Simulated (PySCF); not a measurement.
# CH3O− (SMILES C[O-]): PBE0/STO-3G

Aim: the vertical singlet–triplet gap of CH3O− at PBE0/STO-3G, from 2 runs. Input form: a Python script.

The results are computed with PySCF 2.14.0.

## Step 1: Starting point

CH3O−: 5 atoms, total charge -1, spin state singlet. As SMILES, `C[O-]`. The shape is that of a PBE0-D4/def2-TZVPD optimisation.

Bond lengths: C1–O2 1.328 Å, C1–H3 1.137 Å, C1–H4 1.137 Å, C1–H5 1.137 Å. Angles: O2–C1–H3 115.8°, O2–C1–H4 115.8°, O2–C1–H5 115.8°, H3–C1–H4 102.5°, H3–C1–H5 102.5°, H4–C1–H5 102.5°.

## Step 2: A single-point energy at PBE0/STO-3G

run.py reads:

```python
from pyscf import gto, dft

mol = gto.M(
    atom='''
C      0.023600    -0.019000    -0.005800
O      1.039000    -0.838200    -0.254900
H     -1.013900    -0.475800    -0.098000
H     -0.049300     0.896000    -0.677200
H      0.000600     0.437000     1.035800
''',
    charge=-1,
    max_memory=1860,
    verbose=3,
    spin=0,
    basis='sto-3g',
)

mf = dft.RKS(mol, xc='pbe0')
mf.conv_tol = 1e-10
mf.grids.level = 5
mf.kernel()
if not mf.converged:
    mf = mf.newton().run(mf.mo_coeff, mf.mo_occ)

e_tot = mf.e_tot
print('E(%s) = %.9f' % ('PBE0', e_tot))
```

Started as:

```sh
$ OMP_NUM_THREADS=1 python run.py
```

The log of the run:

```text
converged SCF energy = -113.239239589557
E(PBE0) = -113.239239590
```

It took 2.1 s on 1 thread of Arm Neoverse V1, shared host; peak memory 0.17 GiB.

## Step 3: The triplet at the same level

run.py: that of step 2 with these lines changed.

```diff
@@ -10,10 +10,11 @@
 ''',
+    verbose=4,
+    max_memory=1860,
+    basis='sto-3g',
     charge=-1,
-    max_memory=1860,
-    verbose=3,
-    spin=0,
-    basis='sto-3g',
+    spin=2,
 )
 
-mf = dft.RKS(mol, xc='pbe0')
+mf = dft.UKS(mol)
+mf.xc = 'pbe0'
 mf.conv_tol = 1e-10
@@ -24,3 +25,3 @@
 
-e_tot = mf.e_tot
-print('E(%s) = %.9f' % ('PBE0', e_tot))
+e_final = mf.e_tot
+print(f'total energy: {e_final:.8f} hartree')
```

Started as:

```sh
$ OMP_NUM_THREADS=1 python run.py
```

The log of the run:

```text
PySCF version 2.14.0

[INPUT] num. atoms = 5
[INPUT] num. electrons = 18
[INPUT] charge = -1
[INPUT] spin (= nelec alpha-beta = 2S) = 2
[INPUT] symmetry False subgroup None
[INPUT] Mole.unit = angstrom
[INPUT] Symbol           X                Y                Z      unit          X                Y                Z       unit  Magmom
[INPUT]  1 C      0.023600000000  -0.019000000000  -0.005800000000 AA    0.044597536540  -0.035904796367  -0.010960411522 Bohr   0.0
[INPUT]  2 O      1.039000000000  -0.838200000000  -0.254900000000 AA    1.963425443423  -1.583968437610  -0.481691189152 Bohr   0.0
[INPUT]  3 H     -1.013900000000  -0.475800000000  -0.098000000000 AA   -1.915993317697  -0.899131690068  -0.185193160207 Bohr   0.0
[INPUT]  4 H     -0.049300000000   0.896000000000  -0.677200000000 AA   -0.093163497941   1.693194607610  -1.279722531555 Bohr   0.0
[INPUT]  5 H      0.000600000000   0.437000000000   1.035800000000 AA    0.001133835675   0.825810316435   1.957378319824 Bohr   0.0

nuclear repulsion = 34.4689651568792
number of shells = 9
number of NR pGTOs = 39
number of NR cGTOs = 13
basis = sto-3g
ecp = {}

[... 34 lines left out ...]
[... the frontier-level lines of each cycle are left out ...]
[... 17 lines left out ...]
[... 17 lines left out ...]
[... 17 lines left out ...]
[... 17 lines left out ...]
[... 17 lines left out ...]
[... 17 lines left out ...]
[... 17 lines left out ...]
[... 17 lines left out ...]
[... 17 lines left out ...]
[... 1 line left out ...]
cycle= 28 E= -112.865297802795  delta_E= 9.11e-09  |g|= 1.89e-05  |ddm|= 0.000675


cycle= 29 E= -112.865297787786  delta_E= 1.5e-08  |g|= 1.86e-05  |ddm|= 0.00118


cycle= 30 E= -112.865297614533  delta_E= 1.73e-07  |g|= 1.34e-05  |ddm|= 0.0176


cycle= 31 E= -112.865297518688  delta_E= 9.58e-08  |g|= 8.19e-06  |ddm|= 0.0167


cycle= 32 E= -112.865297486294  delta_E= 3.24e-08  |g|= 5.57e-06  |ddm|= 0.0145


cycle= 33 E= -112.86529748635  delta_E= -5.63e-11  |g|= 1.97e-06  |ddm|= 2.32e-05


Extra cycle  E= -112.865297486368  delta_E= -1.8e-11  |g|= 1.18e-06  |ddm|= 1.53e-05
converged SCF energy = -112.865297486368  <S^2> = 2.0024136  2S+1 = 3.0016086
total energy: -112.86529749 hartree
```

It took 8.1 s on 1 thread of Arm Neoverse V1, shared host; peak memory 0.18 GiB.

## Step 4: Results

At PBE0/STO-3G:

| quantity | value |
| --- | --- |
| singlet: total energy | -113.23924 Eh |
| singlet: HOMO energy | 8.85 eV |
| singlet: LUMO energy | 21.16 eV |
| singlet: HOMO–LUMO gap | 12.31 eV |
| triplet: total energy | -112.86530 Eh |
| triplet: HOMO energy (highest over α and β) | 18.74 eV |
| triplet: ⟨S²⟩ | 2.002 |
| vertical energy of the triplet above the singlet | 10.175 eV |

**Reading.** The triplet holds its last electron at positive energy: it is probably unbound, and the gap below is then set by the finite basis. At this shape the triplet lies 10.18 eV (235 kcal/mol) above the singlet. For an anion a state so high probably lies above electron detachment. The HOMO of this anion lies above zero, so its frontier levels hang on the basis. The HOMO (singlet) lies at positive energy, 8.85 eV: either the electron is unbound or self-interaction and a compact basis push the level up; values depend on the basis. Mulliken charges (triplet) run from -0.28 on O2 to -0.14 on H5; they depend strongly on the basis. The HOMO (triplet) lies at positive energy, 18.74 eV: either the electron is unbound or self-interaction and a compact basis push the level up; values depend on the basis.
